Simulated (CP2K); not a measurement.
**CF2 (SMILES F[C]F): PM6**

What is the vertical singlet–triplet gap of CF2 at PM6? 

The results are computed with CP2K 2026.2.

1 further run of the same task is left out (set aside as unsound or not needed).

## 1. The structure to begin with

The species is CF2 (3 atoms), meant as a singlet with charge 0. As SMILES, `F[C]F`. The coordinates come from a PBE0-D4/def2-TZVP relaxation.

Bond lengths: F1–C2 1.296 Å, C2–F3 1.296 Å. Angles: F1–C2–F3 104.7°.

## 2. A single-point energy at PM6

calc.inp

```
&FORCE_EVAL
   METHOD Quickstep
   &DFT
      &QS
         METHOD PM6
         EPS_DEFAULT 1.0E-10
         &SE
            &COULOMB
               CUTOFF [angstrom] 50
               RC_RANGE [angstrom] 0
            &END COULOMB
            &EXCHANGE
               CUTOFF [angstrom] 50
               RC_RANGE [angstrom] 0
            &END EXCHANGE
         &END SE
      &END QS
      &POISSON
         PERIODIC NONE
         POISSON_SOLVER ANALYTIC
      &END POISSON
      &SCF
         SCF_GUESS ATOMIC
         EPS_SCF 1.0E-06
         MAX_SCF 100
         &DIAGONALIZATION
            ALGORITHM STANDARD
         &END DIAGONALIZATION
         &MIXING
            METHOD DIRECT_P_MIXING
            ALPHA 0.4
         &END MIXING
      &END SCF
      &PRINT
         &MOMENTS
            PERIODIC F
            REFERENCE COM
            MAX_MOMENT 1
         &END MOMENTS
         &MO ON
            ENERGIES T
            OCCUPATION_NUMBERS T
            NDIGITS 6
            &EACH
               QS_SCF 0
            &END EACH
            ADD_LAST NUMERIC
         &END MO
         &HIRSHFELD OFF
         &END HIRSHFELD
      &END PRINT
   &END DFT
   &SUBSYS
      &CELL
         ABC 17.1 17.6 16.7
         PERIODIC NONE
      &END CELL
      &COORD
         SCALED T
         F    0.52774620   0.54614489   0.52210629
         C    0.53160760   0.47285341   0.51573204
         F    0.46839240   0.45385511   0.47789371
      &END COORD
   &END SUBSYS
&END FORCE_EVAL

&GLOBAL
   PROJECT_NAME calc
   RUN_TYPE ENERGY
   PRINT_LEVEL MEDIUM
&END GLOBAL
```

The run is started by

```console
$ OMP_NUM_THREADS=1 cp2k.psmp -i calc.inp > calc.out 2>&1
```

Output:

```text
CP2K| version string:                                       CP2K version 2026.2
[...]
 GLOBAL| Method name                                                        CP2K
[...]
 GLOBAL| Run type                                                         ENERGY
[...]
                             - Atoms:                                          3
[...]
                             - Spherical basis functions:                     12
[...]
 Number of electrons:                                                         18
[...]
     1 P_Mix/Diag. 0.40E+00    0.0     0.83642251       -36.6320586840 -3.66E+01
[...]
    17 DIIS/Diag.  0.39E-06    0.0     0.00000082       -39.0754071820 -9.66E-12
  *** SCF run converged in    17 steps ***
  Core-core repulsion energy [eV]:                            786.19758311850774
  Core Hamiltonian energy [eV]:                             -1786.64469016657154
  Two-electron integral energy [eV]:                         -125.69759426604139
  Electronic energy [eV]:                                   -1849.49348729959229
  Total energy [eV]:                                        -1063.29590418108455
  Atomic reference energy [eV]:                              1060.56553491470049
  Heat of formation [kcal/mol]:                               -62.96381605480720
[...]
 SE_DIPOLE| Moment [Debye]         -0.24589307       0.20483055      -0.11264688
 SE_DIPOLE| Derivative [a.u.]       0.00000000       0.00000000       0.00000000
 ENERGY| Total FORCE_EVAL ( QS ) energy [hartree]            -39.075407182016384
[...]
```

It took 0.2 s on 1 thread of Arm Neoverse V2, shared host.

## 3. The triplet at the same level

molecule.inp

```
&GLOBAL
   PROJECT_NAME molecule
   RUN_TYPE ENERGY
   PRINT_LEVEL MEDIUM
&END
&FORCE_EVAL
   METHOD QS
   &DFT
      MULTIPLICITY 3
      UKS T
      &QS
         METHOD PM6
         EPS_DEFAULT 1.0E-10
         &SE
            &COULOMB
               CUTOFF [angstrom] 50
               RC_RANGE [angstrom] 0
            &END
            &EXCHANGE
               CUTOFF [angstrom] 50
               RC_RANGE [angstrom] 0
            &END
         &END
      &END
      # isolated system
      &POISSON
         PERIODIC NONE
         POISSON_SOLVER ANALYTIC
      &END
      &SCF
         SCF_GUESS ATOMIC
         EPS_SCF 1.0E-06
         MAX_SCF 100
         &DIAGONALIZATION
            ALGORITHM STANDARD
         &END
         &MIXING
            METHOD DIRECT_P_MIXING
            ALPHA 0.4
         &END
      &END
      # extra output
      &PRINT
         &MOMENTS
            PERIODIC F
            REFERENCE COM
            MAX_MOMENT 1
         &END
         &MO ON
            ENERGIES T
            OCCUPATION_NUMBERS T
            NDIGITS 6
            &EACH
               QS_SCF 0
            &END
            ADD_LAST NUMERIC
         &END
         &HIRSHFELD OFF
         &END
      &END
   &END
   &SUBSYS
      &CELL
         ABC 17.1 17.6 16.7
         PERIODIC NONE
      &END
      &COORD
         SCALED T
         F    0.52774620   0.54614489   0.52210629
         C    0.53160760   0.47285341   0.51573204
         F    0.46839240   0.45385511   0.47789371
      &END
   &END
&END
```

The run is started by

```console
$ OMP_NUM_THREADS=1 cp2k.psmp molecule.inp > molecule.out
```

Output:

```text
CP2K| version string:                                       CP2K version 2026.2
[...]
 GLOBAL| Method name                                                        CP2K
[...]
 GLOBAL| Run type                                                         ENERGY
[...]
                             - Atoms:                                          3
[...]
                             - Spherical basis functions:                     12
[...]
 Number of electrons:                                                         10
[...]
     1 P_Mix/Diag. 0.40E+00    0.0     0.41821125       -36.6320586840 -3.66E+01
[...]
    17 DIIS/Diag.  0.14E-06    0.0     0.00000033       -38.9927075300 -4.66E-11
  *** SCF run converged in    17 steps ***
  Core-core repulsion energy [eV]:                            786.19758311850774
  Core Hamiltonian energy [eV]:                             -1762.84664772508199
  Two-electron integral energy [eV]:                         -168.79293519555523
  Electronic energy [eV]:                                   -1847.24311532285969
  Total energy [eV]:                                        -1061.04553220435196
  Atomic reference energy [eV]:                              1060.56553491470049
  Heat of formation [kcal/mol]:                               -11.06900133418334
[...]
 SE_DIPOLE| Moment [Debye]         -0.40578765       0.33804696      -0.18589414
 SE_DIPOLE| Derivative [a.u.]       0.00000000       0.00000000       0.00000000
 ENERGY| Total FORCE_EVAL ( QS ) energy [hartree]            -38.992707529966516
[...]
```

Wall time 0.22 s (1 thread of Arm Neoverse V2, shared host).

## 4. Outcome

Level: PM6.

```
                                        quantity           value
                           singlet: total energy    -39.07541 Eh
                          singlet: dipole moment          0.34 D
                            singlet: HOMO energy       -12.29 eV
                      singlet: heat of formation  -63.0 kcal/mol
                           triplet: total energy    -38.99271 Eh
                          triplet: dipole moment          0.56 D
     triplet: HOMO energy (highest over α and β)        -9.91 eV
                      triplet: heat of formation  -11.1 kcal/mol
vertical energy of the triplet above the singlet        2.250 eV
```

What this shows: At this shape the triplet lies 2.25 eV (52 kcal/mol) above the singlet.
